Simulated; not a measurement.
Input (B3LYP-D3(BJ)/def2-TZVP):

Input:
```yaml
crystal:
  periodic: [false, false, false]
  atoms:
    - {symbol: C, position_ang: [-0.37709914, -0.30606747, 0.96342533]}
    - {symbol: N, position_ang: [-0.25415623, 0.95927912, 0.15903934]}
    - {symbol: C, position_ang: [-0.27036736, -0.32810388, -0.52043022]}
    - {symbol: H, position_ang: [0.69305101, 1.37110467, 0.12315643]}
    - {symbol: H, position_ang: [-1.17025637, -0.49484295, -1.12946939]}
    - {symbol: H, position_ang: [0.65839728, -0.58358647, 1.39181398]}
    - {symbol: H, position_ang: [0.64002414, -0.61229547, -1.09398892]}
basis:
  gaussian:
    orbitals: def2-TZVP
hamiltonian:
  xc: b3lyp
  dispersion: d3bj
total_charge: -1
relax: {f_tol: 0.002, max_steps: 150}
```

Output:

```
Functional definition: B3LYP
integrals: 0.03 GiB planned
691 factors; their error is unknown
mean field: 0.33 GiB planned
mean field evaluation 1: about -3624.8514 eV, gradient 3.0e1 eV
mean field evaluation 2: about -3620.4877 eV, gradient 5.0e1 eV
mean field evaluation 4: about -3627.2434 eV, gradient 2.3e0 eV
mean field evaluation 8: about -3627.2415 eV, gradient 8.6e-2 eV
mean field evaluation 16: about -3627.2415 eV, gradient 6.6e-6 eV
mean field -3627.24151919 eV, -133.2986671975 hartree, gradient 6.7e-6 eV, S^2 0.000000; 0 other end points of the search recorded, 0 dependent functions left out
the calculation of the forces begins
reference -3627.24172245 eV, -133.2986746672 hartree; 12, 12 occupied and 105, 105 virtual orbitals, 691 factors
relax step   1: F+E_penalty+E_count = -3627.39849717 eV  Δ(F+E_penalty+E_count) = +0.000e0 eV  max|allowed force component| = 1.350e0 eV/Å  Δτ_max = 0.0000 Å  (28 SCF iters, accepted)
these checks for a lower state are left out or cut short: starts, cluster_reference, orbital_swaps, neighbouring_geometries, increment
integrals: 0.03 GiB planned
691 factors; their error is unknown
mean field: 0.33 GiB planned
mean field -3627.29241395 eV, -133.3005375455 hartree, gradient 2.1e-5 eV, S^2 0.000000; 0 other end points of the search recorded, 0 dependent functions left out
the calculation of the forces begins
reference -3627.29261569 eV, -133.3005449594 hartree; 12, 12 occupied and 105, 105 virtual orbitals, 691 factors
relax step   2: F+E_penalty+E_count = -3627.44961559 eV  Δ(F+E_penalty+E_count) = -5.112e-2 eV  max|allowed force component| = 7.898e-1 eV/Å  Δτ_max = 0.0323 Å  (31 SCF iters, accepted)
these checks for a lower state are left out or cut short: starts, cluster_reference, orbital_swaps, neighbouring_geometries, increment
integrals: 0.03 GiB planned
691 factors; their error is unknown
mean field: 0.33 GiB planned
mean field -3627.31302022 eV, -133.3012948121 hartree, gradient 2.0e-5 eV, S^2 0.000000; 0 other end points of the search recorded, 0 dependent functions left out
the calculation of the forces begins
reference -3627.31322219 eV, -133.3013022342 hartree; 12, 12 occupied and 105, 105 virtual orbitals, 691 factors
relax step   3: F+E_penalty+E_count = -3627.47037836 eV  Δ(F+E_penalty+E_count) = -2.076e-2 eV  max|allowed force component| = 1.791e-1 eV/Å  Δτ_max = 0.0361 Å  (31 SCF iters, accepted)
these checks for a lower state are left out or cut short: starts, cluster_reference, orbital_swaps, neighbouring_geometries, increment
integrals: 0.03 GiB planned
691 factors; their error is unknown
mean field: 0.33 GiB planned
mean field evaluation 32: about -3627.3263 eV, gradient 1.1e0 eV
mean field -3627.31595564 eV, -133.3014026866 hartree, gradient 2.1e-5 eV, S^2 0.000000; 0 other end points of the search recorded, 0 dependent functions left out
the calculation of the forces begins
reference -3627.31615736 eV, -133.3014100999 hartree; 12, 12 occupied and 105, 105 virtual orbitals, 691 factors
relax step   4: F+E_penalty+E_count = -3627.47333978 eV  Δ(F+E_penalty+E_count) = -2.961e-3 eV  max|allowed force component| = 9.831e-2 eV/Å  Δτ_max = 0.0175 Å  (31 SCF iters, accepted)
these checks for a lower state are left out or cut short: starts, cluster_reference, orbital_swaps, neighbouring_geometries, increment
integrals: 0.03 GiB planned
691 factors; their error is unknown
mean field: 0.33 GiB planned
mean field -3627.31657104 eV, -133.3014253022 hartree, gradient 2.0e-5 eV, S^2 0.000000; 0 other end points of the search recorded, 0 dependent functions left out
the calculation of the forces begins
reference -3627.31677297 eV, -133.3014327229 hartree; 12, 12 occupied and 105, 105 virtual orbitals, 691 factors
relax step   5: F+E_penalty+E_count = -3627.47400291 eV  Δ(F+E_penalty+E_count) = -6.631e-4 eV  max|allowed force component| = 4.220e-2 eV/Å  Δτ_max = 0.0116 Å  (31 SCF iters, accepted)
these checks for a lower state are left out or cut short: starts, cluster_reference, orbital_swaps, neighbouring_geometries, increment
integrals: 0.03 GiB planned
691 factors; their error is unknown
mean field: 0.33 GiB planned
mean field -3627.31648366 eV, -133.3014220911 hartree, gradient 2.0e-5 eV, S^2 0.000000; 0 other end points of the search recorded, 0 dependent functions left out
the calculation of the forces begins
reference -3627.31668553 eV, -133.3014295098 hartree; 12, 12 occupied and 105, 105 virtual orbitals, 691 factors
relax step   6: F+E_penalty+E_count = -3627.47388393 eV  Δ(F+E_penalty+E_count) = +1.190e-4 eV  max|allowed force component| = 4.757e-2 eV/Å  Δτ_max = 0.0095 Å  (32 SCF iters, rejected (line search))
these checks for a lower state are left out or cut short: starts, cluster_reference, orbital_swaps, neighbouring_geometries, increment
integrals: 0.03 GiB planned
691 factors; their error is unknown
mean field: 0.33 GiB planned
mean field -3627.31676749 eV, -133.3014325217 hartree, gradient 2.1e-5 eV, S^2 0.000000; 0 other end points of the search recorded, 0 dependent functions left out
the calculation of the forces begins
reference -3627.31696939 eV, -133.3014399413 hartree; 12, 12 occupied and 105, 105 virtual orbitals, 691 factors
relax step   7: F+E_penalty+E_count = -3627.47418191 eV  Δ(F+E_penalty+E_count) = -1.790e-4 eV  max|allowed force component| = 8.255e-3 eV/Å  Δτ_max = 0.0041 Å  (32 SCF iters, accepted)
these checks for a lower state are left out or cut short: starts, cluster_reference, orbital_swaps, neighbouring_geometries, increment
integrals: 0.03 GiB planned
691 factors; their error is unknown
mean field: 0.33 GiB planned
mean field evaluation 64: about -3627.3168 eV, gradient 8.8e-3 eV
mean field -3627.31677173 eV, -133.3014326773 hartree, gradient 2.1e-5 eV, S^2 0.000000; 0 other end points of the search recorded, 0 dependent functions left out
the calculation of the forces begins
reference -3627.31697364 eV, -133.3014400977 hartree; 12, 12 occupied and 105, 105 virtual orbitals, 691 factors
relax step   8: F+E_penalty+E_count = -3627.47418614 eV  Δ(F+E_penalty+E_count) = -4.228e-6 eV  max|allowed force component| = 4.911e-3 eV/Å  Δτ_max = 0.0004 Å  (32 SCF iters, accepted)
these checks for a lower state are left out or cut short: starts, cluster_reference, orbital_swaps, neighbouring_geometries, increment
integrals: 0.03 GiB planned
691 factors; their error is unknown
mean field: 0.33 GiB planned
mean field -3627.31677038 eV, -133.3014326279 hartree, gradient 2.1e-5 eV, S^2 0.000000; 0 other end points of the search recorded, 0 dependent functions left out
the calculation of the forces begins
reference -3627.31697233 eV, -133.3014400493 hartree; 12, 12 occupied and 105, 105 virtual orbitals, 691 factors
relax step   9: F+E_penalty+E_count = -3627.47418608 eV  Δ(F+E_penalty+E_count) = +5.564e-8 eV  max|allowed force component| = 2.447e-3 eV/Å  Δτ_max = 0.0006 Å  (32 SCF iters, rejected (line search))
these checks for a lower state are left out or cut short: starts, cluster_reference, orbital_swaps, neighbouring_geometries, increment
integrals: 0.03 GiB planned
691 factors; their error is unknown
mean field: 0.33 GiB planned
mean field -3627.31677209 eV, -133.3014326906 hartree, gradient 2.1e-5 eV, S^2 0.000000; 0 other end points of the search recorded, 0 dependent functions left out
the calculation of the forces begins
reference -3627.31697402 eV, -133.3014401116 hartree; 12, 12 occupied and 105, 105 virtual orbitals, 691 factors
relax step  10: F+E_penalty+E_count = -3627.47418704 eV  Δ(F+E_penalty+E_count) = -8.994e-7 eV  max|allowed force component| = 2.774e-4 eV/Å  Δτ_max = 0.0003 Å  (32 SCF iters, accepted)
integrals: 0.03 GiB planned
691 factors; their error is unknown
mean field: 0.33 GiB planned
mean field evaluation 96: about -3627.3164 eV, gradient 4.8e-1 eV
mean field -3627.31677209 eV, -133.3014326906 hartree, gradient 2.1e-5 eV, S^2 0.000000; 1 other end points of the search recorded, 0 dependent functions left out
the calculation of the forces begins
reference -3627.31697402 eV, -133.3014401116 hartree; 12, 12 occupied and 105, 105 virtual orbitals, 691 factors
Total energy: -3627.47438897 eV, -133.3072250044 hartree
Atom 0 at    -0.372238    -0.327698     0.979828 Å, force    -0.000277     0.000261     0.000004 eV/Å
Atom 1 at    -0.264720     0.997097     0.155799 Å, force    -0.000039    -0.000196    -0.000101 eV/Å
Atom 2 at    -0.276659    -0.314670    -0.521619 Å, force     0.000171     0.000111     0.000152 eV/Å
Atom 3 at     0.707984     1.319956     0.118857 Å, force     0.000008     0.000056     0.000095 eV/Å
Atom 4 at    -1.164834    -0.517011    -1.129612 Å, force     0.000014    -0.000066    -0.000074 eV/Å
Atom 5 at     0.648554    -0.567331     1.352017 Å, force     0.000249    -0.000153    -0.000067 eV/Å
Atom 6 at     0.641506    -0.584856    -1.061723 Å, force    -0.000126    -0.000014    -0.000008 eV/Å
Dipole moment:     0.564552     0.094883    -0.621290 e Å
```

It need not be the lowest isomer of its formula. Whether it binds its extra electron was not tested at this geometry.
